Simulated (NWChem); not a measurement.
Which level was it?

The species is C2HF3 (6 atoms), meant as a singlet with charge 0. SMILES: `FC=C(F)F`. The shape is that of a PBE0-D4/def2-TZVP optimisation.

```xyz
6

F    -0.8860   -0.7756    1.3119
C    -0.3533    0.1816    0.5536
C     0.3427   -0.1213   -0.5266
F     0.5778   -1.3341   -0.9553
F     0.8855    0.7870   -1.3031
H    -0.5246    1.1984    0.8734
```

A calculation with NWChem 7.3.0 gave:

| Item | Value |
| --- | --- |
| total energy | -375.7348 Eh |
| dipole moment | 1.40 D |
| HOMO energy | -8.99 eV |
| LUMO energy | 1.18 eV |
| HOMO–LUMO gap | 10.16 eV |

Which of these levels gave the numbers?
A. B2PLYP/def2-SVPD
B. wB97X/def2-SVPD
C. M06-2X/def2-SVPD
D. CAM-B3LYP/def2-SVPD

A. The others give -375.9395 Eh (wB97X/def2-SVPD), -375.9221 Eh (CAM-B3LYP/def2-SVPD), -375.8922 Eh (M06-2X/def2-SVPD).

Run times: 4 timed runs behind this (inputs of 6 atoms) took 19 s to 1.9 min of wall time each, on one thread of Intel Xeon 6975P-C (Granite Rapids). Launch command of the longest: `nwchem input.nw > input.out`. The hosts were shared with other jobs, which can slow a run.
